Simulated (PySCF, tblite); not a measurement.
# C₇H₁₂O: Lewis adducts

What do calculations give for the Lewis adducts of C₇H₁₂O (`C=C[C@H](C)CC(C)=O`)?

Programs: tblite 0.8.0 and PySCF 2.14.0, with routines of our own; each step states its level. All values are computed. Atoms count from 0.

## 1. The system as given

20 atoms, charge 0, multiplicity 1; geometry from: start built from the parent or by distance geometry.

## 2. Optimising the geometry with GFN2-xTB

What the job is given:

```
{"job": {"kind": "relax", "xc": "GFN2-xTB", "basis": "xTB"}, "charge": 0, "multiplicity": 1}
C     -0.968400     0.556500     1.979400
C     -0.911200    -0.306900     0.954000
C     -0.882600     0.070100    -0.479800
C     -2.045800    -0.626400    -1.223600
C      0.436800    -0.264900    -1.133700
C      1.515100     0.700600    -0.720000
C      2.597100     0.174500     0.192100
O      1.543600     1.883000    -1.085300
H     -1.046000     1.625200     1.804800
H     -0.996200     0.225300     3.022900
H     -0.841200    -1.380900     1.204900
H     -1.089700     1.150600    -0.571100
H     -1.925100    -1.726800    -1.161400
H     -3.001400    -0.407300    -0.750100
H     -2.101300    -0.315800    -2.252400
H      0.745800    -1.287100    -0.904600
H      0.368900    -0.176800    -2.233900
H      3.136100    -0.646200    -0.304400
H      2.145700    -0.196300     1.135500
H      3.309700     0.971100     0.459600
```

On the command line:

```console
OMP_NUM_THREADS=1 python redox_run.py task.json out
```

This one command runs all jobs of the session in turn.

Standard output:

```text
step      E/eV     max force
  0    -683.77578    2.430
  1    -683.85701    2.925
  2    -683.91469    0.471
  3    -683.92186    0.303
  4    -683.92648    0.182
  5    -683.93010    0.189
  6    -683.93329    0.111
  7    -683.93470    0.084
  8    -683.93562    0.071
  9    -683.93658    0.085
 10    -683.93737    0.070
 11    -683.93798    0.048
 12    -683.93847    0.051
 13    -683.93893    0.047
 14    -683.93937    0.046
 15    -683.93977    0.047
 16    -683.94010    0.052
 17    -683.94036    0.040
 18    -683.94057    0.029
 19    -683.94073    0.028
 20    -683.94087    0.030
 21    -683.94101    0.032
 22    -683.94117    0.032
 23    -683.94134    0.028
 24    -683.94150    0.035
 25    -683.94165    0.035
 26    -683.94178    0.032
 27    -683.94191    0.027
 28    -683.94208    0.037
 29    -683.94227    0.047
 30    -683.94247    0.045
 31    -683.94266    0.034
 32    -683.94285    0.034
 33    -683.94307    0.045
 34    -683.94335    0.056
 35    -683.94367    0.062
 36    -683.94402    0.056
 37    -683.94440    0.058
 38    -683.94480    0.071
 39    -683.94520    0.061
 40    -683.94552    0.036
 41    -683.94573    0.027
 42    -683.94587    0.026
 43    -683.94600    0.030
 44    -683.94615    0.034
 45    -683.94632    0.031
 46    -683.94651    0.030
 47    -683.94671    0.035
 48    -683.94694    0.040
 49    -683.94718    0.040
 50    -683.94745    0.035
 51    -683.94770    0.036
 52    -683.94792    0.030
 53    -683.94812    0.033
 54    -683.94829    0.028
 55    -683.94844    0.025
 56    -683.94856    0.026
 57    -683.94866    0.023
 58    -683.94874    0.021
 59    -683.94882    0.018
 60    -683.94888    0.018
 61    -683.94894    0.019
 62    -683.94899    0.017
 63    -683.94903    0.015
 64    -683.94905    0.012
 65    -683.94907    0.011
 66    -683.94909    0.014
 67    -683.94912    0.014
 68    -683.94914    0.012
 69    -683.94917    0.010
 70    -683.94919    0.010
```

Hardware: 1 thread of Arm Neoverse V1, shared host.

Relaxation path: (not every step is listed)

```
step  energy from step 0 (eV)  largest force (eV/Å)
   0                   0.0000                2.4302
   1                  -0.0812                2.9254
   2                  -0.1389                0.4710
   3                  -0.1461                0.3026
   4                  -0.1507                0.1823
   5                  -0.1543                0.1894
   6                  -0.1575                0.1113
   7                  -0.1589                0.0841
   8                  -0.1598                0.0707
  13                  -0.1631                0.0467
  18                  -0.1648                0.0286
  23                  -0.1656                0.0283
  28                  -0.1663                0.0373
  33                  -0.1673                0.0447
  38                  -0.1690                0.0712
  43                  -0.1702                0.0299
  48                  -0.1712                0.0399
  53                  -0.1723                0.0328
  58                  -0.1730                0.0213
  63                  -0.1732                0.0153
  65                  -0.1733                0.0112
  66                  -0.1733                0.0137
  67                  -0.1733                0.0136
  68                  -0.1734                0.0118
  69                  -0.1734                0.0102
  70                  -0.1734                0.0095
```

Close pairs (by a distance rule), those that changed most:

```
  bond  before (Å)  after (Å)  change (Å)
 C2–C4       1.510      1.544      +0.033
 C5–O7       1.238      1.205      -0.033
 C0–C1       1.342      1.319      -0.022
C1–H10       1.105      1.084      -0.022
C6–H18       1.110      1.088      -0.021
C3–H12       1.109      1.088      -0.021
 C0–H9       1.095      1.077      -0.018
 C2–C3       1.546      1.529      -0.017
```

The final coordinates are the input of the step that follows.

## 3. Vibrational analysis with GFN2-xTB

What the job is given:

```
{"job": {"kind": "ir", "xc": "GFN2-xTB", "basis": "xTB"}, "charge": 0, "multiplicity": 1}
C     -0.894090     0.604450     1.931001
C     -0.814084    -0.264124     0.941121
C     -0.899347     0.093447    -0.512368
C     -2.027595    -0.696127    -1.176949
C      0.442364    -0.203924    -1.215076
C      1.508769     0.736415    -0.692889
C      2.490257     0.117316     0.266779
O      1.543449     1.899348    -1.006071
H     -1.021702     1.658266     1.746293
H     -0.832537     0.305205     2.963895
H     -0.686592    -1.320152     1.147752
H     -1.100939     1.164374    -0.610667
H     -1.832707    -1.764997    -1.115810
H     -2.971076    -0.489178    -0.677101
H     -2.122896    -0.421337    -2.224794
H      0.723283    -1.244794    -1.053531
H      0.316291    -0.022784    -2.284297
H      3.020034    -0.696849    -0.223569
H      1.945423    -0.293197     1.114912
H      3.203397     0.859996     0.614091
```

Standard output:

```text
mode    cm-1     km/mol
  1      29.6      6.44
  2      62.5      0.15
  3      78.0      3.27
  4     134.1      0.76
  5     160.1      0.61
  6     215.6      0.01
  7     289.0      0.31
  8     300.2      0.55
  9     320.6      0.61
 10     391.8      0.80
 11     481.5      3.85
 12     531.5      8.25
 13     578.5      5.30
 14     673.4      0.17
 15     829.0      1.25
 16     873.5      4.84
 17     901.8     12.37
 18     917.3      2.26
 19     962.4      4.18
 20     982.1      9.27
 21     990.0      2.05
 22     998.2     17.16
 23    1027.8     13.28
 24    1097.5      0.11
 25    1109.6      2.37
 26    1128.3     67.77
 27    1186.4     78.06
 28    1211.4     27.54
 29    1255.8     31.40
 30    1278.6      2.27
 31    1311.6     26.71
 32    1319.7      2.54
 33    1361.7     36.79
 34    1409.5      1.31
 35    1419.8      0.19
 36    1448.6      8.76
 37    1459.4      6.44
 38    1462.2      3.16
 39    1497.3      2.52
 40    1500.1      3.08
 41    1718.0      6.65
 42    1772.5    305.59
 43    2955.5     15.87
 44    2983.9     17.73
 45    2996.2     24.78
 46    3022.6      7.26
 47    3028.1      0.16
 48    3028.9     33.80
 49    3035.3     38.88
 50    3040.6     28.49
 51    3042.5     58.41
 52    3057.1     16.45
 53    3100.8     18.86
 54    3125.2     49.84
ZPE 449.156  H(298)-E 478.059  G(298)-E 358.503 kJ/mol  S 400.99 J/(mol K)
```

Hardware: 1 thread of Arm Neoverse V1, shared host.

The strongest bands and the atoms that carry them (share of the mass-weighted mode):

```
cm⁻¹  km/mol                                  atoms
1128    67.8             C2 25 %, C4 13 %, H15 12 %
1186    78.1                                C5 35 %
1362    36.8  H18 30 %, H17 29 %, C6 21 %, H19 20 %
1772   305.6                       C5 62 %, O7 36 %
3029    33.8           H12 58 %, H17 16 %, H18 10 %
3035    38.9                     H14 64 %, H13 24 %
3042    58.4                               H10 83 %
3125    49.8                       H8 45 %, H9 44 %
```

## 4. Geometry optimisation at PBE0-D3(BJ)/ma-def2-SVP

Settings changed since step 3:

```diff
@@ -1,2 +1,2 @@
-{"job": {"kind": "ir", "xc": "GFN2-xTB", "basis": "xTB"}, "charge": 0, "multiplicity": 1}
+{"job": {"xc": "PBE0", "basis": "ma-def2-SVP", "d3": "d3bj", "grid": 1, "kind": "geom"}, "charge": 0, "multiplicity": 1}
 C     -0.894090     0.604450     1.931001
```

Standard output:

```text
step   0  E = -348.52702794  max force = 0.015444
step   1  E = -348.52952169  max force = 0.003099
step   2  E = -348.52958352  max force = 0.000429
step   3  E = -348.52960549  max force = 0.000913
step   4  E = -348.52962278  max force = 0.000923
step   5  E = -348.52963541  max force = 0.000413
optimisation converged
```

It took 1.8 min on 1 thread of Arm Neoverse V1, shared host; peak memory 0.95 GiB.

Along the way:

```
step  energy from step 0 (eV)  largest force component (eV/Å)
   0                   0.0000                          0.7942
   1                  -0.0679                          0.1594
   2                  -0.0695                          0.0221
   3                  -0.0701                          0.0469
   4                  -0.0706                          0.0475
   5                  -0.0710                          0.0212
```

Close pairs (by a distance rule), those that changed most:

```
  bond  before (Å)  after (Å)  change (Å)
 C0–H8       1.077      1.095      +0.017
 C0–H9       1.077      1.093      +0.016
C1–H10       1.084      1.099      +0.016
 C0–C1       1.319      1.335      +0.015
C3–H12       1.088      1.102      +0.014
C6–H18       1.088      1.103      +0.014
C6–H17       1.088      1.102      +0.014
C3–H14       1.087      1.101      +0.013
```

The final coordinates are the input of the step that follows.

```
                         at the end point                value
  point group (found at 0.08 Å tolerance)                   C1
rotational constants (GHz, main isotopes)  2.651, 1.445, 1.186
                        dipole moment (D)                 2.89
```

## 5. Single point (C₇H₁₂O): wB97X-D3(BJ)/ma-def2-SVP

Geometry: PBE0-D3(BJ)/ma-def2-SVP.

What the job is given:

```
{"job": {"kind": "sp", "xc": "wB97X", "basis": "ma-def2-SVP", "d3": "d3bj", "grid": 2}, "charge": 0, "multiplicity": 1}
C     -0.990242     0.704165     1.918896
C     -0.938688    -0.214494     0.951889
C     -0.939450     0.076169    -0.522241
C     -2.030153    -0.712410    -1.241747
C      0.445031    -0.224656    -1.120722
C      1.505814     0.704475    -0.556403
C      2.635890     0.077809     0.210955
O      1.414048     1.901376    -0.707962
H     -1.050199     1.771985     1.686079
H     -0.972284     0.423813     2.975258
H     -0.872638    -1.276761     1.227566
H     -1.120868     1.154516    -0.663659
H     -1.873236    -1.798450    -1.135796
H     -3.022527    -0.476124    -0.829694
H     -2.042765    -0.478692    -2.317396
H      0.711232    -1.281656    -0.956346
H      0.410973    -0.056214    -2.210320
H      3.142978    -0.683569    -0.402902
H      2.219698    -0.443222     1.089077
H      3.353412     0.840821     0.537000
```

Standard output:

```text
coarse grid: 16128 points
cycle   1  E = -348.9041837560  dE =  1.154e+00  |g| = 7.926e-01  |ddm| = 5.748e+00
cycle   2  E = -348.8003390070  dE =  1.038e-01  |g| = 1.160e+00  |ddm| = 2.643e+00
cycle   3  E = -349.0470946189  dE = -2.468e-01  |g| = 5.005e-02  |ddm| = 1.708e+00
cycle   4  E = -349.0479458559  dE = -8.512e-04  |g| = 2.570e-02  |ddm| = 1.909e-01
cycle   5  E = -349.0481397252  dE = -1.939e-04  |g| = 6.094e-03  |ddm| = 7.116e-02
cycle   6  E = -349.0481556180  dE = -1.589e-05  |g| = 2.004e-03  |ddm| = 2.296e-02
cycle   7  E = -349.0481573419  dE = -1.724e-06  |g| = 9.807e-04  |ddm| = 9.173e-03
final grid: 154128 points
cycle   8  E = -349.1002574266  dE = -2.313e-05  |g| = 5.841e-03  |ddm| = 5.626e-02
cycle   9  E = -349.1002538255  dE =  3.601e-06  |g| = 7.593e-03  |ddm| = 1.629e-02
cycle  10  E = -349.1002642139  dE = -1.039e-05  |g| = 4.577e-04  |ddm| = 8.389e-03
cycle  11  E = -349.1002642612  dE = -4.721e-08  |g| = 1.718e-04  |ddm| = 1.228e-03
cycle  12  E = -349.1002642697  dE = -8.568e-09  |g| = 4.780e-05  |ddm| = 5.886e-04
converged SCF energy = -349.1002642697
```

Run time: 15 s. Hardware: 1 thread of Arm Neoverse V1, shared host; peak memory 1 GiB.

## 6. Relaxing the molecule with GFN2-xTB

This step treats C₇H₁₃O−, `C=C[C@H](C)C[C@@H](C)[O-]`.

What the job is given:

```
{"job": {"kind": "relax", "xc": "GFN2-xTB", "basis": "xTB"}, "charge": -1, "multiplicity": 1}
C     -0.974000     0.698000     1.913600
C     -0.949400    -0.205800     0.928900
C     -0.922000     0.068600    -0.519100
C     -2.032600    -0.697800    -1.262300
C      0.441800    -0.228500    -1.109400
C      1.494800     0.702800    -0.565200
C      2.636300     0.083600     0.199900
O      1.425500     1.910400    -0.702900
H     -1.041200     1.765100     1.684900
H     -0.981600     0.421100     2.980600
H     -0.879600    -1.280700     1.220700
H     -1.129300     1.147800    -0.663800
H     -1.884400    -1.796100    -1.119200
H     -3.015100    -0.478000    -0.838600
H     -2.050200    -0.461800    -2.316900
H      0.704900    -1.279700    -0.935300
H      0.412200    -0.050000    -2.207300
H      3.139500    -0.695000    -0.406400
H      2.217600    -0.437400     1.097500
H      3.362700     0.843700     0.545900
H      0.883700     0.868700     0.351400
```

Standard output:

```text
step      E/eV     max force
  0    -698.98968   12.642
  1    -700.59946    5.167
  2    -701.07560    3.096
  3    -701.60180    1.005
  4    -701.66557    0.930
  5    -701.76587    0.767
  6    -701.83211    0.916
  7    -701.90005    0.763
  8    -701.96762    0.722
  9    -702.04255    0.678
 10    -702.10499    0.568
 11    -702.14289    0.451
 12    -702.16563    0.362
 13    -702.18207    0.374
 14    -702.19866    0.301
 15    -702.21049    0.231
 16    -702.22133    0.220
 17    -702.23129    0.276
 18    -702.24138    0.244
 19    -702.24961    0.172
 20    -702.25528    0.168
 21    -702.25996    0.161
 22    -702.26478    0.173
 23    -702.26919    0.158
 24    -702.27306    0.129
 25    -702.27659    0.154
 26    -702.28014    0.150
 27    -702.28357    0.127
 28    -702.28628    0.110
 29    -702.28833    0.105
 30    -702.29032    0.121
 31    -702.29247    0.102
 32    -702.29438    0.108
 33    -702.29571    0.075
 34    -702.29657    0.060
 35    -702.29730    0.060
 36    -702.29792    0.061
 37    -702.29837    0.049
 38    -702.29870    0.050
 39    -702.29902    0.053
 40    -702.29939    0.048
 41    -702.29976    0.052
 42    -702.30011    0.047
 43    -702.30047    0.051
 44    -702.30088    0.041
 45    -702.30137    0.058
 46    -702.30192    0.058
 47    -702.30248    0.069
 48    -702.30299    0.067
 49    -702.30346    0.049
 50    -702.30394    0.050
 51    -702.30443    0.060
 52    -702.30495    0.077
 53    -702.30549    0.061
 54    -702.30609    0.061
 55    -702.30678    0.064
 56    -702.30753    0.079
 57    -702.30820    0.067
 58    -702.30876    0.066
 59    -702.30930    0.065
 60    -702.30996    0.088
 61    -702.31083    0.108
 62    -702.31182    0.079
 63    -702.31277    0.079
 64    -702.31357    0.073
 65    -702.31425    0.088
 66    -702.31477    0.070
 67    -702.31513    0.045
 68    -702.31545    0.041
 69    -702.31581    0.070
 70    -702.31620    0.078
 71    -702.31658    0.071
 72    -702.31700    0.074
 73    -702.31772    0.076
 74    -702.31865    0.128
 75    -702.31984    0.131
 76    -702.32101    0.072
 77    -702.32216    0.076
 78    -702.32354    0.113
 79    -702.32536    0.160
 80    -702.32716    0.125
 81    -702.32832    0.073
 82    -702.32771    0.182
 83    -702.32963    0.076
 84    -702.33015    0.066
 85    -702.33309    0.074
 86    -702.33443    0.103
 87    -702.33652    0.138
 88    -702.33914    0.148
 89    -702.34242    0.147
 90    -702.34652    0.180
 91    -702.34971    0.141
 92    -702.35519    0.324
 93    -702.35911    0.225
 94    -702.36190    0.101
 95    -702.36480    0.155
 96    -702.36662    0.153
 97    -702.36892    0.085
 98    -702.37056    0.131
 99    -702.37140    0.068
100    -702.37228    0.187
101    -702.37323    0.119
102    -702.37415    0.092
103    -702.37588    0.078
104    -702.37730    0.127
105    -702.37922    0.116
106    -702.38093    0.096
107    -702.38235    0.082
108    -702.38336    0.072
109    -702.38421    0.063
110    -702.38502    0.063
111    -702.38576    0.059
112    -702.38640    0.062
113    -702.38698    0.061
114    -702.38760    0.057
115    -702.38849    0.069
116    -702.38960    0.060
117    -702.39061    0.047
118    -702.39121    0.052
119    -702.39160    0.047
120    -702.39202    0.046
121    -702.39266    0.051
122    -702.39361    0.069
123    -702.39458    0.063
124    -702.39527    0.069
125    -702.39605    0.065
126    -702.39674    0.046
127    -702.39740    0.055
128    -702.39794    0.049
129    -702.39837    0.040
130    -702.39872    0.040
131    -702.39902    0.031
132    -702.39929    0.041
133    -702.39949    0.037
134    -702.39966    0.027
135    -702.39985    0.035
136    -702.40008    0.037
137    -702.40029    0.035
138    -702.40044    0.027
139    -702.40056    0.020
140    -702.40068    0.020
141    -702.40080    0.025
142    -702.40091    0.021
143    -702.40101    0.022
144    -702.40111    0.027
145    -702.40120    0.024
146    -702.40128    0.019
147    -702.40134    0.013
148    -702.40138    0.012
149    -702.40141    0.012
150    -702.40143    0.011
151    -702.40144    0.009
```

Step by step: (not every step is listed)

```
step  energy from step 0 (eV)  largest force (eV/Å)
   0                   0.0000               12.6423
   1                  -1.6098                5.1666
   2                  -2.0859                3.0965
   3                  -2.6121                1.0054
   4                  -2.6759                0.9301
   5                  -2.7762                0.7671
   6                  -2.8424                0.9161
   7                  -2.9104                0.7629
   8                  -2.9779                0.7220
  21                  -3.2703                0.1605
  34                  -3.3069                0.0604
  47                  -3.3128                0.0691
  60                  -3.3203                0.0878
  73                  -3.3280                0.0762
  86                  -3.3447                0.1035
  99                  -3.3817                0.0682
 112                  -3.3967                0.0615
 125                  -3.4064                0.0646
 138                  -3.4108                0.0270
 146                  -3.4116                0.0194
 147                  -3.4117                0.0126
 148                  -3.4117                0.0121
 149                  -3.4117                0.0117
 150                  -3.4117                0.0107
 151                  -3.4118                0.0088
```

Close pairs (by a distance rule), those that changed most:

```
  bond  before (Å)  after (Å)  change (Å)
 C5–O7       1.217      1.300      +0.083
 C4–C5       1.507      1.586      +0.078
 C5–C6       1.507      1.576      +0.069
C5–H20       1.114      1.160      +0.046
C1–H10       1.116      1.085      -0.031
C3–H12       1.117      1.091      -0.027
C6–H18       1.119      1.093      -0.026
 C1–C2       1.474      1.497      +0.023
```

The next job starts from the end point, and lists it.

## 7. Harmonic vibrations with GFN2-xTB

What the job is given:

```
{"job": {"kind": "ir", "xc": "GFN2-xTB", "basis": "xTB"}, "charge": -1, "multiplicity": 1}
C     -1.792779     0.757235     1.852999
C     -1.129391    -0.083431     1.075185
C     -0.892822     0.108909    -0.390430
C     -1.958952    -0.668558    -1.174120
C      0.517212    -0.328456    -0.765182
C      1.556022     0.699399    -0.149172
C      2.976360     0.036853    -0.317502
O      1.453204     1.904110    -0.627876
H     -2.161744     1.697527     1.477405
H     -1.959374     0.566061     2.903010
H     -0.760361    -1.016973     1.486954
H     -0.962307     1.174858    -0.629941
H     -1.881057    -1.735594    -0.961821
H     -2.960663    -0.336997    -0.898377
H     -1.825543    -0.520452    -2.244309
H      0.712234    -1.347225    -0.408692
H      0.630582    -0.309698    -1.852779
H      3.200081    -0.074320    -1.378055
H      3.023999    -0.942547     0.164651
H      3.728876     0.687228     0.125117
H      1.345857     0.630978     0.989791
```

Standard output:

```text
mode    cm-1     km/mol
  1      48.0      2.76
  2      68.4      4.92
  3      85.3      4.42
  4     133.7     21.84
  5     196.9      1.91
  6     209.8      0.57
  7     264.4      4.60
  8     322.9      0.97
  9     334.5      4.60
 10     352.4      2.17
 11     470.4      5.98
 12     472.7      0.77
 13     529.9      1.28
 14     654.5      4.96
 15     787.2     17.36
 16     836.6      8.46
 17     849.1     13.20
 18     853.1     48.39
 19     912.4     19.54
 20     964.2      6.84
 21     990.8      5.66
 22    1005.2      8.20
 23    1011.9     43.02
 24    1020.4     32.95
 25    1079.4     11.72
 26    1089.5     38.48
 27    1158.8      7.65
 28    1204.8     10.04
 29    1239.3     18.79
 30    1243.6    213.40
 31    1281.7     17.38
 32    1288.4    141.32
 33    1309.5     77.67
 34    1323.6      5.31
 35    1345.6     11.40
 36    1368.5     88.83
 37    1390.1      1.10
 38    1426.7     10.88
 39    1482.3      3.60
 40    1501.4      4.50
 41    1508.8      0.18
 42    1511.0      0.15
 43    1517.7      2.35
 44    1689.1    110.44
 45    2136.4    461.55
 46    2884.0     94.46
 47    2935.5    154.97
 48    2943.3     36.00
 49    2945.7     44.13
 50    2983.5     81.56
 51    2991.0    109.43
 52    2992.1     64.99
 53    3007.7     76.18
 54    3014.4     58.73
 55    3015.9     94.52
 56    3062.2     86.86
 57    3103.5     76.07
ZPE 468.634  H(298)-E 497.834  G(298)-E 378.133 kJ/mol  S 401.48 J/(mol K)
```

The strongest bands and the atoms that carry them (share of the mass-weighted mode):

```
cm⁻¹  km/mol                       atoms
1244   213.4  C5 43 %, O7 27 %, H11 11 %
1288   141.3          H20 40 %, H10 16 %
1689   110.4            C1 50 %, C0 40 %
2136   461.6                    H20 95 %
2884    94.5                    H15 90 %
2936   155.0                    H18 91 %
2991   109.4                    H17 85 %
3016    94.5                    H10 86 %
```

[end of part 1 of 3]
